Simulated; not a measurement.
Two isomers of C5H8: A = `C#CCCC`, B = `C=C=C(C)C`.

Gas-phase electronic energies from the program, PBE0-D4/def2-TZVP geometries. CCSD(T)/CBS adds triple-zeta CCSD(T) − MP2 to the extrapolated MP2 energy (def2 sets, frozen cores). DFT in def2-TZVPP. B3LYP here is the variant with VWN-RPA as its local correlation; programs differ in this. One conformer a species, not always the lowest.

A:

```xyz
13

C     2.862    0.956    0.095
C     1.833    0.360    0.260
C     0.574   -0.341    0.440
C    -0.571    0.261   -0.376
C    -1.873   -0.491   -0.169
H     3.777    1.481   -0.048
H     0.309   -0.336    1.504
H     0.707   -1.394    0.164
H    -0.293    0.254   -1.433
H    -0.690    1.311   -0.095
H    -2.681   -0.051   -0.756
H    -1.777   -1.539   -0.467
H    -2.178   -0.473    0.881
```

B:

```xyz
13

C    -1.836   -1.308   -0.822
C    -0.840   -0.599   -0.376
C     0.157    0.112    0.070
C     0.167    1.609   -0.040
C     1.350   -0.528    0.719
H    -2.684   -1.554   -0.189
H    -1.855   -1.681   -1.842
H     0.246    2.065    0.952
H    -0.735    1.983   -0.523
H     1.035    1.945   -0.617
H     1.476   -0.156    1.741
H     2.265   -0.276    0.172
H     1.255   -1.613    0.754
```

(1) Which isomer does CCSD(T)/CBS put lower? Give the gap. (An estimate is asked.)

(2) Give E(B) − E(A) in kJ/mol with BLYP-D4, MP2/def2-TZVPP, HF/def2-TZVPP, B3LYP, ωB97M-V, CCSD/def2-TZVPP, PBE-D4. (Best estimate.)

(3) Does the order hold for the free energy at 298.15 K (harmonic terms from PBE0-D4)? (An estimate is asked.)

Largest T1 diagnostic: 0.011.

Answers

(1) The program gave: B, by 12.5 kJ/mol.

(2) Computed: BLYP-D4 -35.8, MP2/def2-TZVPP -3.4, HF/def2-TZVPP -9.3, B3LYP -28.6, ωB97M-V -19.8, CCSD/def2-TZVPP -11.2, PBE-D4 -36.7. None reverses the order clearly.

(3) Computed: Yes: G(B) − G(A) = -13.5 kJ/mol, for one conformer each.

At CCSD(T), def2-SVP lies −3.8 kJ/mol from the extrapolated value and def2-TZVPP −1.1 kJ/mol. From r2SCAN to r2SCAN0 (25 % exact exchange), in def2-TZVPP and without D4, E(B) − E(A) moves by +5.5 kJ/mol.

Wall-clock times of runs on species here (13 atoms): BLYP-D4/def2-TZVPP single point (2 runs), 2.2 s each; PBE0-D4/def2-TZVPP single point (2 runs), 2.7 to 2.9 s each; CCSD(T)/def2-SVP single point (2 runs), 6 to 6.5 s each; wB97M-V/def2-TZVPP single point (2 runs), 11 to 12 s each; PBE0-D4/def2-TZVP relaxation (2 runs), 19 to 21 s each; CCSD(T)/def2-TZVPP single point (2 runs), 2.9 to 3.2 min each. They ran on 4 threads of Arm Neoverse V1. The hosts were shared, and the program was a development build.
